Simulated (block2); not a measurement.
# [S3]2− ([S3]2-) at DMRG/ANO-RCC-MB

What is the vertical ionisation energy of [S3]2− ([S3]2-) at DMRG/ANO-RCC-MB? 

The results are computed with block2 0.5.4.

3 further runs of the same task are left out: 3 set aside as unsound or not needed.

### Step 1. The structure to begin with

[S3]2− has 3 atoms, charge -2, and is taken as a singlet. The shape is that of a GFN2-xTB optimisation.

Bond lengths: S1–S2 2.028 Å, S2–S3 2.028 Å. Angles: S1–S2–S3 112.4°.

### Step 2. A single-point energy at DMRG/ANO-RCC-MB

Contents of make_fcidump.py:

```python
import numpy as np
from pyscf import ao2mo, cc, dft, gto, lo, mcscf, mp, scf
from pyscf.tools import fcidump

geom = [
    ("S", (0.713590, -0.159090, 1.564150)),
    ("S", (-0.405490, 0.630300, 0.067980)),
    ("S", (-0.308100, -0.471200, -1.632130)),
]
mol = gto.M(
    atom=geom,
    basis="ano-rcc-mb",
    charge=-2,
    spin=0,
    verbose=3,
)
print("basis functions = %d" % (mol.nao))
mf = scf.RHF(mol)
mf.conv_tol = 1e-10
mf.max_cycle = 200
mf.kernel()
if not mf.converged:
    mf = mf.newton().run(mf.mo_coeff, mf.mo_occ)
print("E(HF) = %.10f" % (mf.e_tot))
# single-reference ladder for comparison
ref = mf
pt = mp.MP2(ref, frozen=15).run()
mycc = cc.CCSD(ref, frozen=15)
mycc.max_cycle = 150
mycc.kernel()
print("E(MP2) = %.10f" % (pt.e_tot))
if mycc.converged:
    print(f"E(CCSD) = {mycc.e_tot:.10f}")
    print(f"CCSD(T) total energy = {mycc.e_tot + mycc.ccsd_t():.10f}")
    print("T1 = %.4f" % (mycc.get_t1_diagnostic()))
# a few density functionals on the same geometry and basis
ks = dft.RKS(mol, xc="tpssh").set(conv_tol=1e-9, verbose=3).run()
if ks.converged:
    print(f"E(TPSSh) = {ks.e_tot:.8f}")
ks = dft.RKS(mol, xc="pbe").set(conv_tol=1e-9, verbose=3).run()
if ks.converged:
    print(f"E(PBE) = {ks.e_tot:.8f}")
ks = dft.RKS(mol, xc="b3lyp").set(conv_tol=1e-9, verbose=3).run()
if ks.converged:
    print(f"E(B3LYP) = {ks.e_tot:.8f}")
# split localisation
mo = mf.mo_coeff.copy()
for a, b in ((15, 25), (25, 27)):
    if b - a > 1:
        mo[:, a:b] = lo.Boys(mol, mo[:, a:b]).kernel()
mf.mo_coeff = mo
# FCIDUMP for the DMRG program
cas = mcscf.CASCI(mf, 12, 20)
h1, ecore = cas.get_h1eff()
fcidump.from_integrals("FCIDUMP", h1, cas.get_h2eff(), 12, 20, nuc=ecore, ms=0)
# FCI check
ci = mcscf.CASCI(mf, 12, (10, 10))
ci.fix_spin_(ss=0)
ci.fcisolver.conv_tol = 1e-10
ci.fcisolver.max_cycle = 200
ci.kernel()
print(f"E(FCI) = {ci.e_tot:.10f}")
```

Contents of input.conf:

```
sym c1
orbitals FCIDUMP
nelec 20
spin 0
irrep 1
occ 2 2 2 2 2 2 2 2 2 2 0 0
cbias 0.2
schedule
0 50 1E-07 1E-04
2 100 1E-07 1E-05
6 100 1E-08 0.0
end
maxiter 12
sweep_tol 1E-06
noreorder
mem 1g
num_thrds 1
prefix ./tmp
outputlevel 2
onepdm
```

Command:

```
$ python make_fcidump.py && block2main input.conf
```

The log of the run:

```text
$ python make_fcidump.py
basis functions = 27
converged SCF energy = -1191.45769796987
E(HF) = -1191.4576979699
E(RMP2) = -1191.48486193191  E_corr = -0.0271639620430773
E(SCS-RMP2) = -1191.4883532778  E_corr = -0.0306553079285247
E(CCSD) = -1191.495626374312  E_corr = -0.0379284044445503
E(MP2) = -1191.4848619319
E(CCSD) = -1191.4956263743
CCSD(T) correction = -0.00040521518283655
CCSD(T) total energy = -1191.4960315895
T1 = 0.0075
converged SCF energy = -1193.56755208998
E(TPSSh) = -1193.56755209
converged SCF energy = -1193.01569346449
E(PBE) = -1193.01569346
converged SCF energy = -1193.5706812935
E(B3LYP) = -1193.57068129
CASCI E = -1191.49622736564  E(CI) = -54.1202154031419  S^2 = 0.0000000
E(FCI) = -1191.4962273656

$ block2main input.conf

********************************** INPUT START **********************************
sym                                                             c1
orbitals                                                   FCIDUMP
nelec                                                           20
spin                                                             0
irrep                                                            1
occ                                        2 2 2 2 2 2 2 2 2 2 0 0
cbias                                                          0.2
maxiter                                                         12
sweep_tol                                                    1E-06
noreorder
mem                                                             1g
num_thrds                                                        1
prefix                                                       ./tmp
outputlevel                                                      2
onepdm
schedule                  Sweep   0-   1 : Mmps =    50 Noise =    0.0001 DavTol =     1e-07
                          Sweep   2-   5 : Mmps =   100 Noise =     1e-05 DavTol =     1e-07
                          Sweep   6-  11 : Mmps =   100 Noise =         0 DavTol =     1e-08
********************************** INPUT END   **********************************

SPIN ADAPTED - REAL DOMAIN - DOUBLE PREC
qc mpo type =  QCTypes.Conventional
 UseMainStack = 0 MinDiskUsage = 1 MinMemUsage = 0 IBuf = 0 OBuf = 0
 FPCompression: prec = 1.00e-16 chunk = 1024
 IMain = 0 B / 66.8 MB DMain = 0 B / 343 MB ISeco = 0 B / 28.6 MB DSeco = 0 B / 515 MB
 OpenMP = 1 TBB = 0 BLIS = 0 MKL = NONE  SeqType = Tasked AlignType = None MKLIntLen = 4
 THREADING = 2 layers : Global | Operator BatchedGEMM
 NUMBER : Global = 1 Operator = 1 Quanta = 0 MKL = 1
 COMPLEX = 1 SINGLE-PREC = 1 KSYMM = 0
read integral finished 0.0053722860175184906
integral sym error =            0
MinMPOMemUsage =  False
MPS =  CCRRRRRRRRRR 0 2 < N=20 S=0 PG=0 >
GS INIT MPS BOND DIMS =       1     3    10    22    30    39    50    39    30    22    10     3     1
pre-mpo memory usage =  155 MB
build mpo start ...
build mpo finished ... Tread = 0.000 Twrite = 0.000 T = 0.008
simpl mpo start ...
simpl mpo finished ... Tread = 0.000 Twrite = 0.000 T = 0.024
GS MPO BOND DIMS =      17    24    35    50    69    92    69    50    35    24    17     1
build 1pdm mpo 0.05763902800390497
build identity mpo 0.058532218041364104
memory usage =  166 MB
para mpo finished 0.0590383080416359
Environment initialization | Nsites =    12 | Center =     0
 INIT-R <-- Site =    9 ..  Bmem =   280 B Rmem =   280 B T = 0.00
 INIT-R <-- Site =    8 ..  Bmem = 3.29 KB Rmem = 3.29 KB T = 0.00
 INIT-R <-- Site =    7 ..  Bmem = 33.4 KB Rmem = 25.7 KB T = 0.00
 INIT-R <-- Site =    6 ..  Bmem =  209 KB Rmem = 64.1 KB T = 0.00
 INIT-R <-- Site =    5 ..  Bmem =  546 KB Rmem =  368 KB T = 0.01
 INIT-R <-- Site =    4 ..  Bmem = 1.22 MB Rmem =  347 KB T = 0.00
 INIT-R <-- Site =    3 ..  Bmem = 1.59 MB Rmem =  150 KB T = 0.00
 INIT-R <-- Site =    2 ..  Bmem =  784 KB Rmem = 64.1 KB T = 0.00
 INIT-R <-- Site =    1 ..  Bmem =  370 KB Rmem = 25.7 KB T = 0.00
 INIT-R <-- Site =    0 ..  Bmem =  159 KB Rmem = 3.29 KB T = 0.00
Time init sweep =        0.030 | MaxBmem = 1.59 MB | MaxRmem =  150 KB
 | Tread = 0.000 | Twrite = 0.002 | Tfpread = 0.000 | Tfpwrite = 0.001 | data = 989 KB | cpsd = 779 KB | Tasync = 0.000

env init finished 0.09049326903186738

[... 3 lines left out ...]
 --> Site =    2-   3 .. Mmps =   27 Ndav =  23 E =  -1190.4979855241 Error = 0.00e+00 FLOPS = 1.14e+09 Tdav = 0.01 T = 0.01
[... 2 lines left out ...]
 --> Site =    5-   6 .. Mmps =   50 Ndav =  22 E =  -1191.1211305580 Error = 2.11e-07 FLOPS = 2.51e+09 Tdav = 0.04 T = 0.06
[... 2 lines left out ...]
 --> Site =    8-   9 .. Mmps =   50 Ndav =  17 E =  -1191.4792950206 Error = 2.23e-09 FLOPS = 1.49e+09 Tdav = 0.01 T = 0.02
[... 11 lines left out ...]
 <-- Site =   10-  11 .. Mmps =    3 Ndav =   1 E =  -1191.4792950206 Error = 0.00e+00 FLOPS = 6.35e+08 Tdav = 0.00 T = 0.00
[... 2 lines left out ...]
 <-- Site =    7-   8 .. Mmps =   50 Ndav =   7 E =  -1191.4806347126 Error = 3.14e-09 FLOPS = 2.07e+09 Tdav = 0.01 T = 0.01
[... 2 lines left out ...]
 <-- Site =    4-   5 .. Mmps =   50 Ndav =   5 E =  -1191.4960289598 Error = 3.89e-07 FLOPS = 2.55e+09 Tdav = 0.01 T = 0.02
[... 2 lines left out ...]
 <-- Site =    1-   2 .. Mmps =   50 Ndav =   1 E =  -1191.4962147609 Error = 3.97e-14 FLOPS = 8.68e+08 Tdav = 0.00 T = 0.01
[... 11 lines left out ...]
 --> Site =    1-   2 .. Mmps =   10 Ndav =   1 E =  -1191.4962147609 Error = 0.00e+00 FLOPS = 8.88e+08 Tdav = 0.00 T = 0.00
[... 2 lines left out ...]
 --> Site =    4-   5 .. Mmps =   85 Ndav =   2 E =  -1191.4962151886 Error = 1.64e-14 FLOPS = 2.46e+09 Tdav = 0.00 T = 0.01
[... 2 lines left out ...]
 --> Site =    7-   8 .. Mmps =  100 Ndav =   4 E =  -1191.4962273120 Error = 8.09e-13 FLOPS = 2.19e+09 Tdav = 0.01 T = 0.03
[... 2 lines left out ...]
 --> Site =   10-  11 .. Mmps =   12 Ndav =   1 E =  -1191.4962273120 Error = 1.70e-17 FLOPS = 6.58e+08 Tdav = 0.00 T = 0.00
[... 11 lines left out ...]
 <-- Site =    8-   9 .. Mmps =   27 Ndav =   1 E =  -1191.4962273120 Error = 0.00e+00 FLOPS = 1.73e+09 Tdav = 0.00 T = 0.01
[... 2 lines left out ...]
 <-- Site =    5-   6 .. Mmps =  100 Ndav =   1 E =  -1191.4962273120 Error = 7.07e-12 FLOPS = 2.52e+09 Tdav = 0.00 T = 0.04
[... 2 lines left out ...]
 <-- Site =    2-   3 .. Mmps =   91 Ndav =   1 E =  -1191.4962273120 Error = 1.40e-14 FLOPS = 1.52e+09 Tdav = 0.00 T = 0.02
[... 11 lines left out ...]
 --> Site =    0-   1 .. Mmps =    3 Ndav =   1 E =  -1191.4962273120 Error = 0.00e+00 FLOPS = 6.97e+08 Tdav = 0.00 T = 0.00
[... 2 lines left out ...]
 --> Site =    3-   4 .. Mmps =   57 Ndav =   1 E =  -1191.4962273120 Error = 1.39e-20 FLOPS = 1.94e+09 Tdav = 0.00 T = 0.01
[... 2 lines left out ...]
 --> Site =    6-   7 .. Mmps =  100 Ndav =   1 E =  -1191.4962273120 Error = 2.74e-13 FLOPS = 2.17e+09 Tdav = 0.00 T = 0.04
[... 2 lines left out ...]
 --> Site =    9-  10 .. Mmps =   51 Ndav =   1 E =  -1191.4962273120 Error = 1.73e-14 FLOPS = 1.34e+09 Tdav = 0.00 T = 0.01
[... 11 lines left out ...]
 <-- Site =    9-  10 .. Mmps =   10 Ndav =   1 E =  -1191.4962273120 Error = 0.00e+00 FLOPS = 1.32e+09 Tdav = 0.00 T = 0.01
[... 2 lines left out ...]
 <-- Site =    6-   7 .. Mmps =   89 Ndav =   1 E =  -1191.4962273120 Error = 7.59e-15 FLOPS = 2.30e+09 Tdav = 0.00 T = 0.02
 <-- Site =    5-   6 .. Mmps =  100 Ndav =   1 E =  -1191.4962273120 Error = 7.07e-12 FLOPS = 2.54e+09 Tdav = 0.00 T = 0.04
 <-- Site =    4-   5 .. Mmps =  100 Ndav =   1 E =  -1191.4962273120 Error = 4.67e-11 FLOPS = 2.31e+09 Tdav = 0.00 T = 0.03
 <-- Site =    3-   4 .. Mmps =  100 Ndav =   1 E =  -1191.4962273120 Error = 1.61e-11 FLOPS = 1.91e+09 Tdav = 0.00 T = 0.02
 <-- Site =    2-   3 .. Mmps =   91 Ndav =   1 E =  -1191.4962273120 Error = 1.40e-14 FLOPS = 1.49e+09 Tdav = 0.00 T = 0.02
 <-- Site =    1-   2 .. Mmps =   50 Ndav =   1 E =  -1191.4962273120 Error = 1.38e-14 FLOPS = 1.34e+09 Tdav = 0.00 T = 0.01
 <-- Site =    0-   1 .. Mmps =   12 Ndav =   1 E =  -1191.4962273120 Error = 2.50e-17 FLOPS = 6.77e+08 Tdav = 0.00 T = 0.00
[... 8 lines left out ...]
Sweep =    6 | Direction =  forward | Bond dimension =  100 | Noise =  0.00e+00 | Dav threshold =  1.00e-08
 --> Site =    0-   1 .. Mmps =    3 Ndav =   1 E =  -1191.4962273120 Error = 0.00e+00 FLOPS = 6.90e+08 Tdav = 0.00 T = 0.00
 --> Site =    1-   2 .. Mmps =   10 Ndav =   2 E =  -1191.4962273197 Error = 0.00e+00 FLOPS = 1.58e+09 Tdav = 0.00 T = 0.01
 --> Site =    2-   3 .. Mmps =   22 Ndav =   1 E =  -1191.4962273197 Error = 1.37e-20 FLOPS = 1.78e+09 Tdav = 0.00 T = 0.01
 --> Site =    3-   4 .. Mmps =   30 Ndav =   2 E =  -1191.4962273322 Error = 1.99e-20 FLOPS = 2.15e+09 Tdav = 0.00 T = 0.02
 --> Site =    4-   5 .. Mmps =   39 Ndav =   1 E =  -1191.4962273322 Error = 2.90e-20 FLOPS = 2.16e+09 Tdav = 0.00 T = 0.02
 --> Site =    5-   6 .. Mmps =   50 Ndav =   2 E =  -1191.4962273473 Error = 2.61e-19 FLOPS = 2.53e+09 Tdav = 0.01 T = 0.02
 --> Site =    6-   7 .. Mmps =   39 Ndav =   2 E =  -1191.4962273563 Error = 2.55e-18 FLOPS = 2.33e+09 Tdav = 0.00 T = 0.02
 --> Site =    7-   8 .. Mmps =   30 Ndav =   1 E =  -1191.4962273563 Error = 1.49e-18 FLOPS = 1.53e+09 Tdav = 0.00 T = 0.01
 --> Site =    8-   9 .. Mmps =   22 Ndav =   1 E =  -1191.4962273563 Error = 6.02e-18 FLOPS = 8.17e+08 Tdav = 0.00 T = 0.01
 --> Site =    9-  10 .. Mmps =   10 Ndav =   1 E =  -1191.4962273563 Error = 4.95e-18 FLOPS = 3.49e+08 Tdav = 0.00 T = 0.00
 --> Site =   10-  11 .. Mmps =    3 Ndav =   1 E =  -1191.4962273563 Error = 4.17e-18 FLOPS = 5.54e+07 Tdav = 0.00 T = 0.00
Time elapsed =      1.242 | E =   -1191.4962273563 | DE = -4.43e-08 | DW = 6.01878e-18
Time sweep =        0.119 | 39.9 MFLOP/SWP
 | Dmem = 1.31 MB (1%) | Imem = 19.2 KB (96%) | Hmem = 4.24 MB | Wmem = 10.9 KB | Pmem = 0 B
 | Tread = 0.006 | Twrite = 0.002 | Tfpread = 0.006 | Tfpwrite = 0.001 | Tmporead = 0.000
 | data = 936 KB | cpsd = 740 KB | Tasync = 0.000
 | Trot = 0.003 | Tctr = 0.001 | Tint = 0.002 | Tmid = 0.006 | Tdctr = 0.002 | Tdiag = 0.003 | Tinfo = 0.005
 | Teff = 0.056 | Tprt = 0.000 | Teig = 0.019 | Tblk = 0.096 | Tmve = 0.022 | Tdm = 0.000 | Tsplt = 0.002 | Tsvd = 0.000 | Torth = 0.000

Final canonical form =  LLLLLLLLLLLC 10
DMRG Energy = -1191.496227356278268
npdm string = ['(C+D)0']

Build NPDM MPO | Nsites =    12 | Nmaxops =  2 | SymbolFree = T | Cutoff = 0.00e+00
 Site =     0 /    12 .. L =        4 R =        1 M =            0 Tmid = 0.000 T = 0.000
 Site =     1 /    12 .. L =        4 R =       23 M =           23 Tmid = 0.000 T = 0.000
 Site =     2 /    12 .. L =        4 R =       21 M =           21 Tmid = 0.000 T = 0.000
 Site =     3 /    12 .. L =        4 R =       19 M =           19 Tmid = 0.000 T = 0.000
 Site =     4 /    12 .. L =        4 R =       17 M =           17 Tmid = 0.000 T = 0.000
 Site =     5 /    12 .. L =        4 R =       15 M =           15 Tmid = 0.000 T = 0.000
 Site =     6 /    12 .. L =        4 R =       13 M =           13 Tmid = 0.000 T = 0.000
 Site =     7 /    12 .. L =        4 R =       11 M =           11 Tmid = 0.000 T = 0.000
 Site =     8 /    12 .. L =        4 R =        9 M =            9 Tmid = 0.000 T = 0.000
 Site =     9 /    12 .. L =        4 R =        7 M =            7 Tmid = 0.000 T = 0.000
 Site =    10 /    12 .. L =        4 R =        5 M =            5 Tmid = 0.000 T = 0.000
 Site =    11 /    12 .. L =        1 R =        4 M =            4 Tmid = 0.000 T = 0.000
Ttotal =      0.000

Environment initialization | Nsites =    12 | Center =    10
 INIT-L --> Site =    1 ..  Bmem =    80 B Rmem =    80 B T = 0.00
 INIT-L --> Site =    2 ..  Bmem =    80 B Rmem =   640 B T = 0.00
 INIT-L --> Site =    3 ..  Bmem =   640 B Rmem = 3.59 KB T = 0.00
 INIT-L --> Site =    4 ..  Bmem = 3.59 KB Rmem = 6.59 KB T = 0.00
 INIT-L --> Site =    5 ..  Bmem = 6.59 KB Rmem = 11.1 KB T = 0.00
 INIT-L --> Site =    6 ..  Bmem = 11.1 KB Rmem = 18.5 KB T = 0.00
 INIT-L --> Site =    7 ..  Bmem = 18.5 KB Rmem = 11.1 KB T = 0.00
 INIT-L --> Site =    8 ..  Bmem = 11.1 KB Rmem = 6.59 KB T = 0.00
 INIT-L --> Site =    9 ..  Bmem = 6.59 KB Rmem = 3.59 KB T = 0.00
 INIT-L --> Site =   10 ..  Bmem = 3.59 KB Rmem =   640 B T = 0.00
Time init sweep =        0.003 | MaxBmem = 18.5 KB | MaxRmem = 11.1 KB
 | Tread = 0.000 | Twrite = 0.001 | Tfpread = 0.000 | Tfpwrite = 0.000 | data = 62.5 KB | cpsd = 42.0 KB | Tasync = 0.000

Expectation | Direction = backward | BRA bond dimension =  100 | KET bond dimension =  100
 <-- Site =   10-  11 .. Nterms =            4 Error =  0.000000000000/ 0.000000000000 FLOPS = 3.27e+06 Tmult = 0.00 T = 0.00
 <-- Site =    9-  10 .. Nterms =            5 Error =  0.000000000000/ 0.000000000000 FLOPS = 6.40e+07 Tmult = 0.00 T = 0.00
 <-- Site =    8-   9 .. Nterms =            7 Error =  0.000000000000/ 0.000000000000 FLOPS = 2.27e+08 Tmult = 0.00 T = 0.00
 <-- Site =    7-   8 .. Nterms =            9 Error =  0.000000000000/ 0.000000000000 FLOPS = 5.50e+08 Tmult = 0.00 T = 0.00
 <-- Site =    6-   7 .. Nterms =           11 Error =  0.000000000000/ 0.000000000000 FLOPS = 9.62e+08 Tmult = 0.00 T = 0.00
 <-- Site =    5-   6 .. Nterms =           13 Error =  0.000000000000/ 0.000000000000 FLOPS = 8.86e+08 Tmult = 0.00 T = 0.00
 <-- Site =    4-   5 .. Nterms =           15 Error =  0.000000000000/ 0.000000000000 FLOPS = 1.15e+09 Tmult = 0.00 T = 0.01
 <-- Site =    3-   4 .. Nterms =           17 Error =  0.000000000000/ 0.000000000000 FLOPS = 1.13e+09 Tmult = 0.00 T = 0.01
 <-- Site =    2-   3 .. Nterms =           19 Error =  0.000000000000/ 0.000000000000 FLOPS = 9.72e+08 Tmult = 0.00 T = 0.01
 <-- Site =    1-   2 .. Nterms =           21 Error =  0.000000000000/ 0.000000000000 FLOPS = 6.75e+08 Tmult = 0.00 T = 0.01
 <-- Site =    0-   1 .. Nterms =           23 Error =  0.000000000000/ 0.000000000000 FLOPS = 4.34e+08 Tmult = 0.00 T = 0.00
Time elapsed =      0.044
Time sweep =        0.044 | 1.61 MFLOP/SWP
 | Dmem = 284 KB (3%) | Imem = 4.58 KB (92%) | Hmem = 1.38 MB | Wmem = 9.86 KB | MaxBmem = 264 KB | MaxRmem = 274 KB
 | Tread = 0.001 | Twrite = 0.002 | Tfpread = 0.001 | Tfpwrite = 0.001 | data = 1.11 MB | cpsd = 907 KB | Tasync = 0.000
 | Trot = 0.007 | Tctr = 0.000 | Tint = 0.000 | Tmid = 0.000 | Tdctr = 0.000 | Tdiag = 0.000 | Tinfo = 0.002
 | Teff = 0.006 | Texpt = 0.002 | Tblk = 0.029 | Tmve = 0.014

NPDM Sorting | Nsites =    12 | Nmaxops =  2 | DotSite = 2 | SymbolFree = T | Compressed = T | LowMem = F | Mem = 1.12 KB
 Site =     0 ..  T = 0.000
 Site =     1 ..  T = 0.000
 Site =     2 ..  T = 0.000
 Site =     3 ..  T = 0.000
 Site =     4 ..  T = 0.000
 Site =     5 ..  T = 0.000
 Site =     6 ..  T = 0.000
 Site =     7 ..  T = 0.000
 Site =     8 ..  T = 0.000
 Site =     9 ..  T = 0.000
 Site =    10 ..  T = 0.000
Ttotal =      0.000

DMRG OCC =   1.976 1.976 1.996 1.996 1.996 1.994 1.996 1.994 1.996 1.996 0.043 0.043
```

It took 9 s on 1 thread of Arm Neoverse V2, shared host; peak memory 0.21 GiB.

(Continued in part 2 of 2.)
